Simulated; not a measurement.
Atom: nitrogen atom, N (charge 0, quartet).

Basis-set convergence of Hartree-Fock and CCSD(T) correlation energies (hartree) with the program. Valence correlation only, unless marked. Open shells are spin-unrestricted. No spin-orbit coupling. No relativistic terms.

```csv
basis,functions,E(HF),"E(corr, CCSD(T))"
aug-cc-pVDZ,23,-54.39318,-0.09380
aug-cc-pVTZ,46,-54.40116,-0.11576
aug-cc-pVQZ,80,-54.40382,-0.12169
```

Extrapolating the two largest sets (X = 3 and 4) as X^-3: E(corr) = (64·(-0.12169) - 27·(-0.11576))/37 = -0.1260 Eh, an estimate of the basis-set limit. The largest set recovers 96.6 % of it, the smallest 74.4 %.
